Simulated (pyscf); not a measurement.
Routes from Cl–BH–Cl (SMILES ClBCl) + H₂C=CH₂ (SMILES C=C)

Candidate steps break at most two bonds and form at most two. Each was searched with GFN2-xTB (tblite) first. PySCF, gas phase, ωB97X-D3(BJ)/def2-SVP geometries. Energies: ωB97M-D3(BJ)/def2-TZVP, kcal/mol, from the separated reactants, singlet surface; ΔG‡ with ideal gas, 1 atm, RRHO with modes under 100 cm⁻¹ raised to 100, one conformer, R ln 2 for chiral ones without a mode under 150 cm⁻¹.

```
products                                                        type   ΔE‡     ΔE  ΔG‡ 298 K  ΔG‡ 900 K  ν‡ (cm⁻¹)
------------------  ------------------------------------------------  ----  -----  ---------  ---------  ---------
Cl–BH–CH₂–CH₂–Cl    addition across a multiple bond or ene-type step  21.0   -2.1       33.7       56.8       439i
HCl + H₂C=CH–BH–Cl                              four-centre exchange  37.3  +15.5       45.7       66.7      1090i
```

Hydroboration (B–H adding across C=C to give Cl₂B–CH₂–CH₃), the well-known reaction of this pair, is not in the table, so the rows don't show the main route. Plain bond fissions and candidates not yet searched are not listed either. Each barrier is that of the saddle found; lower ones may exist.
